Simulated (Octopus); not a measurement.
# SOF2 (thionyl fluoride) at SVWN5 (scalar, in the pseudopotentials, pseudodojo_pbe potentials, pseudopotentials pseudodojo_pbe, grid spacing 0.15 angstrom), part 2 of 2

Octopus 16.4.

### Step 3. The doublet cation, same level

Input file geometry.xyz:

```xyz
4

O      0.932400     0.066600    -1.017800
S     -0.151300    -0.426200    -0.245700
F     -1.124400     0.804200     0.000400
F      0.343300    -0.444600     1.263100
```

Command:

```
$ OMP_NUM_THREADS=1 octopus > gs.log
```

What it wrote:

```text
Version                : 16.4
************************** Calculation Mode **************************
Input: [CalculationMode = gs]
Input: [SpinComponents = polarized]
******************************* Space ********************************
Octopus will run in 3 dimension(s).
Octopus will treat the system as periodic in 0 dimension(s).
Input: [AllElectronType = no]
Input: [PseudopotentialSet = pseudodojo_pbe]
Reading Coordinates from geometry.xyz
****************************** Species *******************************
  Species 'O'
    type             : pseudopotential
    file format      : UPF2
    valence charge   : 6.0
    atomic number    :   8
    form on file     : kleinman-bylander
    lmax             : 2
    llocal           : -1
    projectors per l : 2
    total projectors : 6
    application form : kleinman-bylander
    orbitals         :  4
    bound orbitals   :  4
  Species 'S'
    type             : pseudopotential
    file format      : UPF2
    valence charge   : 6.0
    atomic number    :  16
    form on file     : kleinman-bylander
    lmax             : 2
    llocal           : -1
    projectors per l : 2
    total projectors : 6
    application form : kleinman-bylander
    orbitals         :  4
    bound orbitals   :  4
  Species 'F'
    type             : pseudopotential
    file format      : UPF2
    valence charge   : 7.0
    atomic number    :   9
    form on file     : kleinman-bylander
    lmax             : 2
    llocal           : -1
    projectors per l : 2
    total projectors : 6
    application form : kleinman-bylander
    orbitals         :  4
    bound orbitals   :  4
***************************** Symmetries *****************************
Symmetry elements :
Symmetry group    : C1
Input: [CurvMethod = curv_affine]
Input: [DerivativesStencil = stencil_star]
Input: [SmearingFunction = semiconducting]
Input: [SymmetrizeDensity = no]
******************************* States *******************************
Total electronic charge  =       25.000
Number of states         =       13
States block-size        =        4
************************** Parallelization ***************************
Info: Octopus will run in *serial*
******************************** Grid ********************************
Simulation Box:
  Type = minimum
  Radius  [A] =   5.000
Main mesh:
  Spacing [A] = ( 0.150, 0.150, 0.150)    volume/point [A^3] =      0.00337
  # inner mesh =     247141
  # total mesh =     319098
  Grid Cutoff [eV] =  1671.245006    Grid Cutoff [Ry] =   122.834253
Input: [StatesPack = yes]
** Warning:
**   The XCFunctional that you selected does not match the one used
**   to generate the pseudopotentials.
Input: [StatesOrthogonalization = cholesky_serial]
**************************** Theory Level ****************************
Input: [TheoryLevel = kohn_sham]
Exchange-correlation:
  Exchange
    Slater exchange (LDA)
  Correlation
    Vosko, Wilk & Nusair (VWN5) (LDA)
****************************** Hartree *******************************
Input: [DressedOrbitals = no]
The chosen Poisson solver is 'interpolating scaling functions'
Input: [FilterPotentials = filter_TS]
Info: Pseudopotential for O
  Radii for localized parts:
    local part     =  1.2 A
    non-local part =  1.1 A
    orbitals       =  3.8 A
Info: Pseudopotential for S
  Radii for localized parts:
    local part     =  1.2 A
    non-local part =  1.2 A
    orbitals       =  4.6 A
Info: Pseudopotential for F
  Radii for localized parts:
    local part     =  1.2 A
    non-local part =  1.2 A
    orbitals       =  3.5 A
Input: [RelativisticCorrection = non_relativistic]
Input: [DFTULevel = dft_u_none]
Input: [MagneticConstrain = 0]
****************** Approximate memory requirements *******************
Mesh
  global  :       2.4 MiB
  local   :       9.7 MiB
  total   :      12.2 MiB
States
  real    :      63.3 MiB (par_kpoints + par_states + par_domains)
  complex :     126.6 MiB (par_kpoints + par_states + par_domains)
Info: Generating external potential
      done.
Input: [InteractionTiming = timing_exact]
Info: Octopus initialization completed.
Info: Starting calculation mode.
Info: Allocating ground state wave-functions
      Block       1 contains       4 states:       1 -       4
      Block       2 contains       4 states:       5 -       8
      Block       3 contains       4 states:       9 -      12
      Block       4 contains       1 states:      13 -      13
Info: Ground-state allocation done.
**************************** Eigensolver *****************************
Input: [Eigensolver = cg]
Input: [Preconditioner = pre_filter]
Input: [PreconditionerFilterFactor = 0.5000]
Input: [SubspaceDiagonalization = standard]
Input: [MixField = potential] (what to mix during SCF cycles)
Input: [MixingScheme = broyden]
Info: Mixing uses    4 steps and restarts after   20 steps.
Input: [LCAOStart = lcao_states]
Input: [LCAOScaleFactor = 1.000]
Input: [LCAOMaximumOrbitalRadius = 10.58 A]
Info: Double-precision storage for     8 extra orbitals will be allocated.
Input: [GuessMagnetDensity = ferromagnetic]
Info: Unnormalized total charge =     25.999850
Info: Renormalized total charge =     25.000000
Total Magnetic Moment:
 mz =   5.768704
Local Magnetic Moments (sphere radius [A] =   0.709):
 Ion                    mz
   1         O       1.294415
   2         S       0.426416
   3         F       0.736338
   4         F       0.735566
Info: Setting up Hamiltonian.
Info: Performing initial LCAO calculation with     16 orbitals.
Info: Getting Hamiltonian matrix elements.
Eigenvalues [eV]
 #st  Spin   Eigenvalue      Occupation
   1   up   -45.038838       1.000000
   1   dn   -43.350195       1.000000
   2   up   -43.827710       1.000000
   2   dn   -42.171171       1.000000
   3   up   -40.987937       1.000000
   3   dn   -38.082395       1.000000
   4   up   -29.295996       1.000000
   4   dn   -27.452328       1.000000
   5   up   -26.224169       1.000000
   5   dn   -24.575598       1.000000
   6   up   -25.516741       1.000000
   6   dn   -23.391558       1.000000
   7   up   -24.766262       1.000000
   7   dn   -23.129259       1.000000
   8   up   -24.167448       1.000000
   8   dn   -22.283667       1.000000
   9   up   -23.881075       1.000000
   9   dn   -22.232479       1.000000
  10   up   -23.454690       1.000000
  10   dn   -21.861174       1.000000
  11   up   -22.584362       1.000000
  11   dn   -19.931583       1.000000
  12   up   -22.390315       1.000000
  12   dn   -19.636698       1.000000
  13   up   -18.920777       1.000000
  13   dn   -16.878519       0.000000
Info: Ground-state restart information will be written to 'restart/gs'.
Info: SCF using real wavefunctions.
Info: Starting SCF iteration.
*********************** SCF CYCLE ITER #    1 ************************
 etot  = -2.24202723E+03 abs_ev   =  1.09E+01 rel_ev   =  1.54E-02
 ediff =        8.24E+01 abs_dens =  5.98E+00 rel_dens =  2.39E-01
Converged eigenvectors: 0
#  State  Spin  Eigenvalue [eV]  Occupation    Error
      1    up      -45.317609    1.000000   ( 4.6E-02)
      2    up      -44.050970    1.000000   ( 4.6E-02)
      1    dn      -43.575702    1.000000   ( 4.2E-02)
      2    dn      -42.372762    1.000000   ( 4.4E-02)
      3    up      -41.732358    1.000000   ( 8.8E-02)
      3    dn      -38.780161    1.000000   ( 7.2E-02)
      4    up      -29.680694    1.000000   ( 7.0E-02)
      4    dn      -27.807928    1.000000   ( 6.9E-02)
  [output of 8 eigenvalues skipped: maximum error = 9.2E-02]
      7    dn      -23.539700    1.000000   ( 5.8E-02)
     11    up      -23.153923    1.000000   ( 8.2E-02)
     12    up      -22.913541    1.000000   ( 7.1E-02)
      8    dn      -22.708786    1.000000   ( 7.5E-02)
      9    dn      -22.559518    1.000000   ( 4.4E-02)
     10    dn      -22.042951    1.000000   ( 3.7E-02)
     11    dn      -20.482001    1.000000   ( 7.4E-02)
     12    dn      -20.187135    1.000000   ( 7.9E-02)
     13    up      -19.285442    1.000000   ( 7.7E-02)
     13    dn      -17.276537    0.000000   ( 8.6E-02)
                                                                ^
Total Magnetic Moment:
 mz =   1.000000
Local Magnetic Moments (sphere radius [A] =   0.709):
 Ion                    mz
   1         O       0.288373
   2         S       0.167094
   3         F       0.110488
   4         F       0.110728
*********************** SCF CYCLE ITER #    2 ************************
 etot  = -2.12421425E+03 abs_ev   =  5.19E+01 rel_ev   =  7.89E-02
 ediff =        4.33E+00 abs_dens =  2.65E+00 rel_dens =  1.06E-01
Converged eigenvectors: 0
#  State  Spin  Eigenvalue [eV]  Occupation    Error
      1    dn      -42.831656    1.000000   ( 3.7E-02)
      1    up      -42.323965    1.000000   ( 3.5E-02)
      2    dn      -41.080127    1.000000   ( 2.7E-02)
      2    up      -40.592683    1.000000   ( 3.3E-02)
      3    dn      -38.393338    1.000000   ( 2.7E-02)
      3    up      -37.623119    1.000000   ( 3.7E-02)
      4    up      -27.728157    1.000000   ( 5.4E-02)
      4    dn      -27.727370    1.000000   ( 3.8E-02)
  [output of 8 eigenvalues skipped: maximum error = 9.3E-02]
      8    up      -21.024854    1.000000   ( 4.0E-02)
      9    up      -20.693598    1.000000   ( 3.6E-02)
     10    dn      -20.607854    1.000000   ( 2.1E-02)
     10    up      -20.020371    1.000000   ( 3.2E-02)
     11    dn      -19.715508    1.000000   ( 2.8E-02)
     11    up      -19.281651    1.000000   ( 5.3E-02)
     12    dn      -19.218007    1.000000   ( 2.9E-02)
     12    up      -18.405782    1.000000   ( 4.0E-02)
     13    up      -17.946708    1.000000   ( 3.4E-02)
     13    dn      -17.578379    0.000000   ( 2.4E-02)
                                                                    ^
Total Magnetic Moment:
 mz =   1.000000
Local Magnetic Moments (sphere radius [A] =   0.709):
 Ion                    mz
   1         O       0.271087
   2         S       0.123181
   3         F       0.091064
   4         F       0.091271
[eigenvalue tables of the cycles between left out]
*********************** SCF CYCLE ITER #    3 ************************
 etot  = -2.09055073E+03 abs_ev   =  1.54E+01 rel_ev   =  2.40E-02
 ediff =        1.24E+00 abs_dens =  5.76E-01 rel_dens =  2.31E-02
*********************** SCF CYCLE ITER #    4 ************************
 etot  = -2.08325749E+03 abs_ev   =  7.44E+00 rel_ev   =  1.17E-02
 ediff =        2.68E-01 abs_dens =  5.13E-01 rel_dens =  2.05E-02
*********************** SCF CYCLE ITER #    5 ************************
 etot  = -2.07702755E+03 abs_ev   =  3.26E+00 rel_ev   =  5.17E-03
 ediff =        2.29E-01 abs_dens =  1.60E-01 rel_dens =  6.38E-03
*********************** SCF CYCLE ITER #    6 ************************
 etot  = -2.06760512E+03 abs_ev   =  5.59E+00 rel_ev   =  8.92E-03
 ediff =        3.46E-01 abs_dens =  2.18E-01 rel_dens =  8.72E-03
*********************** SCF CYCLE ITER #    7 ************************
 etot  = -2.06927012E+03 abs_ev   =  6.59E-01 rel_ev   =  1.05E-03
 ediff =        6.12E-02 abs_dens =  9.85E-02 rel_dens =  3.94E-03
*********************** SCF CYCLE ITER #    8 ************************
 etot  = -2.06923189E+03 abs_ev   =  1.88E-01 rel_ev   =  3.00E-04
 ediff =        1.41E-03 abs_dens =  4.70E-02 rel_dens =  1.88E-03
*********************** SCF CYCLE ITER #    9 ************************
 etot  = -2.06917912E+03 abs_ev   =  1.53E-02 rel_ev   =  2.44E-05
 ediff =        1.94E-03 abs_dens =  4.19E-02 rel_dens =  1.67E-03
*********************** SCF CYCLE ITER #   10 ************************
 etot  = -2.06943444E+03 abs_ev   =  9.09E-02 rel_ev   =  1.45E-04
 ediff =        9.38E-03 abs_dens =  5.11E-03 rel_dens =  2.04E-04
*********************** SCF CYCLE ITER #   11 ************************
 etot  = -2.06945692E+03 abs_ev   =  1.23E-02 rel_ev   =  1.97E-05
 ediff =        8.26E-04 abs_dens =  3.00E-03 rel_dens =  1.20E-04
*********************** SCF CYCLE ITER #   12 ************************
 etot  = -2.06946404E+03 abs_ev   =  1.10E-02 rel_ev   =  1.76E-05
 ediff =        2.62E-04 abs_dens =  8.76E-04 rel_dens =  3.51E-05
*********************** SCF CYCLE ITER #   13 ************************
 etot  = -2.06945945E+03 abs_ev   =  1.25E-04 rel_ev   =  2.00E-07
 ediff =        1.69E-04 abs_dens =  5.66E-04 rel_dens =  2.26E-05
*********************** SCF CYCLE ITER #   14 ************************
 etot  = -2.06945752E+03 abs_ev   =  1.55E-03 rel_ev   =  2.47E-06
 ediff =        7.09E-05 abs_dens =  8.36E-05 rel_dens =  3.34E-06
*********************** SCF CYCLE ITER #   15 ************************
 etot  = -2.06945413E+03 abs_ev   =  2.86E-03 rel_ev   =  4.56E-06
 ediff =        1.25E-04 abs_dens =  1.27E-04 rel_dens =  5.06E-06
*********************** SCF CYCLE ITER #   16 ************************
 etot  = -2.06945263E+03 abs_ev   =  1.25E-03 rel_ev   =  2.00E-06
 ediff =        5.52E-05 abs_dens =  6.77E-05 rel_dens =  2.71E-06
*********************** SCF CYCLE ITER #   17 ************************
 etot  = -2.06945226E+03 abs_ev   =  1.94E-04 rel_ev   =  3.09E-07
 ediff =        1.36E-05 abs_dens =  1.61E-05 rel_dens =  6.45E-07
Converged eigenvectors: 0
#  State  Spin  Eigenvalue [eV]  Occupation    Error
      1    up      -41.103041    1.000000   ( 3.2E-07)
      1    dn      -40.880537    1.000000   ( 6.2E-07)
      2    up      -39.346268    1.000000   ( 4.6E-07)
      2    dn      -39.127118    1.000000   ( 2.0E-06)
      3    up      -37.063913    1.000000   ( 3.0E-06)
      3    dn      -36.525448    1.000000   ( 3.9E-06)
      4    up      -26.733734    1.000000   ( 3.0E-07)
      4    dn      -26.289809    1.000000   ( 3.1E-07)
  [output of 8 eigenvalues skipped: maximum error = 8.8E-07]
      9    up      -19.686185    1.000000   ( 4.6E-07)
      9    dn      -19.449312    1.000000   ( 9.6E-07)
     10    up      -18.868582    1.000000   ( 5.1E-07)
     10    dn      -18.725614    1.000000   ( 8.6E-07)
     11    up      -18.617757    1.000000   ( 8.7E-07)
     11    dn      -18.190976    1.000000   ( 4.4E-07)
     12    up      -17.975644    1.000000   ( 1.0E-06)
     12    dn      -17.694839    1.000000   ( 1.7E-06)
     13    up      -17.600585    1.000000   ( 3.8E-06)
     13    dn      -16.539355    0.000000   ( 1.6E-06)
                                                                  ^
Total Magnetic Moment:
 mz =   1.000000
Local Magnetic Moments (sphere radius [A] =   0.709):
 Ion                    mz
   1         O       0.337034
   2         S       0.090201
   3         F       0.102439
   4         F       0.102634
*********************** SCF CYCLE ITER #   18 ************************
 etot  = -2.06945172E+03 abs_ev   =  3.53E-04 rel_ev   =  5.63E-07
 ediff =        2.00E-05 abs_dens =  8.84E-06 rel_dens =  3.53E-07
Converged eigenvectors: 0
#  State  Spin  Eigenvalue [eV]  Occupation    Error
      1    up      -41.103020    1.000000   ( 2.2E-07)
      1    dn      -40.880525    1.000000   ( 4.0E-07)
      2    up      -39.346250    1.000000   ( 3.8E-07)
      2    dn      -39.127107    1.000000   ( 1.4E-06)
      3    up      -37.063885    1.000000   ( 2.4E-06)
      3    dn      -36.525435    1.000000   ( 3.2E-06)
      4    up      -26.733720    1.000000   ( 2.2E-07)
      4    dn      -26.289804    1.000000   ( 1.8E-07)
  [output of 8 eigenvalues skipped: maximum error = 7.2E-07]
      9    up      -19.686163    1.000000   ( 2.1E-07)
      9    dn      -19.449301    1.000000   ( 3.6E-07)
     10    up      -18.868562    1.000000   ( 3.0E-07)
     10    dn      -18.725601    1.000000   ( 3.3E-07)
     11    up      -18.617739    1.000000   ( 3.5E-07)
     11    dn      -18.190968    1.000000   ( 2.2E-07)
     12    up      -17.975620    1.000000   ( 6.3E-07)
     12    dn      -17.694832    1.000000   ( 1.4E-06)
     13    up      -17.600577    1.000000   ( 1.8E-06)
     13    dn      -16.539355    0.000000   ( 1.3E-06)
                                                                  ^
Total Magnetic Moment:
 mz =   1.000000
Local Magnetic Moments (sphere radius [A] =   0.709):
 Ion                    mz
   1         O       0.337033
   2         S       0.090201
   3         F       0.102439
   4         F       0.102634
Info: SCF converged in   18 iterations
** Warning:
**   Some of the states are not fully converged!
Info: Number of matrix-vector products:       8142
Octopus emitted 2 warnings.
```

Run time: 2.8 min. Hardware: 1 thread of Intel Xeon Platinum 8488C (Sapphire Rapids), shared host; peak memory 0.32 GiB.

### Step 4. What came out

What follows sums up all 2 parts.

Level: SVWN5 (scalar, in the pseudopotentials, pseudodojo_pbe potentials, pseudopotentials pseudodojo_pbe, grid spacing 0.15 angstrom).

| quantity | value |
| --- | --- |
| singlet SOF2: total energy | -76.50824 Eh |
| singlet SOF2: dipole moment | 1.51 D |
| singlet SOF2: HOMO energy | -8.39 eV |
| doublet cation: total energy | -76.05095 Eh |
| doublet cation: HOMO energy (highest over α and β) | -17.60 eV |
| doublet cation: largest force on an atom | 4.504 eV/Å |
| vertical ionisation energy (to the doublet cation) | 12.443 eV |

In words: The vertical ionisation energy comes to 12.44 eV (1201 kJ/mol). −ε(HOMO) before ionisation, 8.39 eV, is 4.05 eV below this ionisation energy.
